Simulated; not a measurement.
Program: an electronic-structure code.

Input:

```yaml
crystal:
  periodic: [false, false, false]
  atoms:
    - { symbol: C, position_ang: [1.352566, -1.998339, 1.106425] }
    - { symbol: C, position_ang: [1.850598, -0.971772, 0.105781] }
    - { symbol: C, position_ang: [1.094329, -0.066719, -0.474281] }
    - { symbol: O, position_ang: [-0.286101, 0.00679, -0.247075] }
    - { symbol: C, position_ang: [-0.799221, 1.317877, -0.542557] }
    - { symbol: C, position_ang: [-2.325757, 1.293956, -0.333257] }
    - { symbol: H, position_ang: [0.299415, -1.842948, 1.317038] }
    - { symbol: H, position_ang: [1.482078, -3.008119, 0.721625] }
    - { symbol: H, position_ang: [1.908056, -1.927744, 2.039455] }
    - { symbol: H, position_ang: [2.90183, -1.007018, -0.147939] }
    - { symbol: H, position_ang: [1.5048, 0.643684, -1.189728] }
    - { symbol: H, position_ang: [-0.568515, 1.599734, -1.576977] }
    - { symbol: H, position_ang: [-0.34559, 2.07125, 0.113109] }
    - { symbol: H, position_ang: [-2.785157, 0.562703, -0.991384] }
    - { symbol: H, position_ang: [-2.561284, 1.032028, 0.69371] }
    - { symbol: H, position_ang: [-2.744948, 2.272138, -0.549745] }
basis:
  gaussian: { orbitals: STO-3G }
hamiltonian:
  xc: hf
md:
  timestep: 10.0
  n_steps: 25
  ensemble: nvt_langevin
  temperature: 400.0
  initial_velocities: maxwell_boltzmann
  seed: 33097
  friction: 0.001
scf:
  lower_state_search: "off"
```

Launched with:

```bash
$ dft run input.yaml --threads 1 --pin off --max-ram 2048MiB --backend cpu --events-out ev --progress --plain --runs-dir out
```

Question: What happens when this is run, and what is wrong with the input?

Answer: The time step is many times too long. The program accepted the input, but its numbers aren't properties of this system. All steps were run.

```
md step     0: t =     0.00 fs  T =   375.0 K  F+E_penalty+E_count = -7256.31744515 eV  E_kin = 0.775560 eV  (25 SCF iters)
md step     1: t =    10.00 fs  T = 39608.3 K  F+E_penalty+E_count = -7246.15568848 eV  E_kin = 81.916296 eV  (26 SCF iters)
md step     2: t =    20.00 fs  T = 16198682.6 K  F+E_penalty+E_count = -7006.22208606 eV  E_kin = 33501.467214 eV  (134 SCF iters)
md step     3: t =    30.00 fs  T = 63220338.3 K  F+E_penalty+E_count = -7125.40485064 eV  E_kin = 130749.773817 eV  (384 SCF iters)
md step     4: t =    40.00 fs  T = 62156236.9 K  F+E_penalty+E_count = -7126.73728986 eV  E_kin = 128549.041789 eV  (467 SCF iters)
md step     5: t =    50.00 fs  T = 60920791.7 K  F+E_penalty+E_count = -7126.34753673 eV  E_kin = 125993.943559 eV  (417 SCF iters)
md step     6: t =    60.00 fs  T = 59729670.5 K  F+E_penalty+E_count = -7126.10599253 eV  E_kin = 123530.514265 eV  (92 SCF iters)
md step     7: t =    70.00 fs  T = 58549505.5 K  F+E_penalty+E_count = -7125.94045492 eV  E_kin = 121089.744357 eV  (46 SCF iters)
md step     8: t =    80.00 fs  T = 57393337.0 K  F+E_penalty+E_count = -7125.82014086 eV  E_kin = 118698.602856 eV  (8 SCF iters)
md step     9: t =    90.00 fs  T = 56269224.0 K  F+E_penalty+E_count = -7125.72859305 eV  E_kin = 116373.757359 eV  (7 SCF iters)
md step    10: t =   100.00 fs  T = 55162881.8 K  F+E_penalty+E_count = -7125.65663868 eV  E_kin = 114085.664702 eV  (7 SCF iters)
md step    11: t =   110.00 fs  T = 54073350.2 K  F+E_penalty+E_count = -7125.59850589 eV  E_kin = 111832.339094 eV  (5 SCF iters)
md step    12: t =   120.00 fs  T = 52997475.3 K  F+E_penalty+E_count = -7125.55053889 eV  E_kin = 109607.257654 eV  (5 SCF iters)
md step    13: t =   130.00 fs  T = 51955546.5 K  F+E_penalty+E_count = -7125.51018823 eV  E_kin = 107452.382186 eV  (5 SCF iters)
md step    14: t =   140.00 fs  T = 50926874.4 K  F+E_penalty+E_count = -7125.47564734 eV  E_kin = 105324.923599 eV  (4 SCF iters)
md step    15: t =   150.00 fs  T = 49921798.4 K  F+E_penalty+E_count = -7125.44579966 eV  E_kin = 103246.265778 eV  (5 SCF iters)
md step    16: t =   160.00 fs  T = 48932253.8 K  F+E_penalty+E_count = -7125.41974641 eV  E_kin = 101199.729248 eV  (3 SCF iters)
md step    17: t =   170.00 fs  T = 47963173.6 K  F+E_penalty+E_count = -7125.39682060 eV  E_kin = 99195.516345 eV  (3 SCF iters)
md step    18: t =   180.00 fs  T = 47011364.7 K  F+E_penalty+E_count = -7125.37653046 eV  E_kin = 97227.023191 eV  (3 SCF iters)
md step    19: t =   190.00 fs  T = 46077312.6 K  F+E_penalty+E_count = -7125.35835436 eV  E_kin = 95295.254061 eV  (4 SCF iters)
md step    20: t =   200.00 fs  T = 45163839.0 K  F+E_penalty+E_count = -7125.34203172 eV  E_kin = 93406.044433 eV  (3 SCF iters)
md step    21: t =   210.00 fs  T = 44273197.0 K  F+E_penalty+E_count = -7125.32739758 eV  E_kin = 91564.054437 eV  (4 SCF iters)
md step    22: t =   220.00 fs  T = 43398679.4 K  F+E_penalty+E_count = -7125.31415726 eV  E_kin = 89755.412014 eV  (3 SCF iters)
md step    23: t =   230.00 fs  T = 42532891.2 K  F+E_penalty+E_count = -7125.30217529 eV  E_kin = 87964.823536 eV  (3 SCF iters)
md step    24: t =   240.00 fs  T = 41691836.5 K  F+E_penalty+E_count = -7125.29123316 eV  E_kin = 86225.387811 eV  (3 SCF iters)
md step    25: t =   250.00 fs  T = 40860584.9 K  F+E_penalty+E_count = -7125.28113888 eV  E_kin = 84506.226466 eV  (3 SCF iters)
Total energy: -7125.28113888 eV, -261.8492521647 hartree
Atom 0 at    -2.078943   -14.376630    -0.284928 Å, force    -0.000000     0.000000     0.000000 eV/Å
Atom 1 at  -178.160215  -246.956947   603.065815 Å, force     0.000000     0.000000    -0.000000 eV/Å
Atom 2 at  -189.732966   872.833766  -408.651255 Å, force     0.000000    -0.000000     0.000000 eV/Å
Atom 3 at   -53.768640    28.239964    -8.397101 Å, force     0.000000    -0.000000     0.000000 eV/Å
Atom 4 at   -31.834401  -102.116909    56.989872 Å, force    -0.000000     0.000000    -0.000000 eV/Å
Atom 5 at    50.143571   125.290583   -28.405038 Å, force    -0.000000    -0.000000     0.000000 eV/Å
Atom 6 at  4969.061678 -7853.533223 -2039.589225 Å, force    -0.000000     0.000000     0.000000 eV/Å
Atom 7 at    -3.628108   109.540108    53.846673 Å, force    -0.000848    -0.000585    -0.000776 eV/Å
Atom 8 at    42.665371    -8.987863    37.062278 Å, force    -0.000125     0.000285    -0.000500 eV/Å
Atom 9 at   249.459491   -56.059611  -116.004075 Å, force    -0.000102     0.000053    -0.000057 eV/Å
Atom 10 at    19.228714    44.447813   -56.839979 Å, force     0.000125    -0.000285     0.000500 eV/Å
Atom 11 at    60.966245    42.254238  -221.059301 Å, force     0.000102    -0.000053     0.000057 eV/Å
Atom 12 at   -95.115875   -76.835613   -47.352542 Å, force     0.000400    -0.000103     0.000912 eV/Å
Atom 13 at   -76.095058  -206.710529  -155.520683 Å, force     0.000000    -0.000000    -0.000000 eV/Å
Atom 14 at   -52.727646    75.629586     8.892894 Å, force     0.000848     0.000585     0.000776 eV/Å
Atom 15 at   -61.238315   -85.588830    29.909373 Å, force    -0.000400     0.000103    -0.000912 eV/Å
Dipole moment:     0.000096    -0.000030     0.000081 e Å
```

Run time: the run behind this (16 atoms in its input) took 13 s of wall time on one thread of Arm Neoverse V1, with a peak memory of 0.094 GiB. The host was shared, and the program was a development build.
